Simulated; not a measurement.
Input (RPA@PBE/cc-pVQZ):

Input:
```yaml
crystal:
  periodic: [false, false, false]
  atoms:
    - {symbol: O, position_ang: [-0.00000000, -0.00000000, -0.60212663]}
    - {symbol: O, position_ang: [0.00000000, 0.00000000, 0.60212663]}
basis:
  gaussian:
    orbitals: cc-pVQZ
hamiltonian:
  xc: pbe
magnetization: {spin_polarized: true, initial_magnetization: 2}
correlation: {method: rpa, electrons: outside_noble_gas}
```

Output:

```
Functional definition: PBE
integrals: 0.07 GiB planned
691 factors; integrals over basis functions are off by at most 1.1e-3 eV
mean field: 0.28 GiB planned
mean field evaluation 1: about -4087.9097 eV, gradient 1.6e1 eV
mean field evaluation 2: about -4087.9093 eV, gradient 1.6e1 eV
mean field evaluation 4: about -4088.5849 eV, gradient 1.6e0 eV
mean field evaluation 8: about -4088.5926 eV, gradient 2.0e-3 eV
mean field -4088.59257120 eV, -150.2530056438 hartree, gradient 2.1e-6 eV, S^2 2.004335; 0 other end points of the search recorded, 0 dependent functions left out
2 core orbitals not correlated
reference -4072.51083103 eV, -149.6620125934 hartree; 7, 5 occupied and 101, 103 virtual orbitals, 691 factors
Total energy: -4092.31413872 eV, -150.3897707277 hartree
```
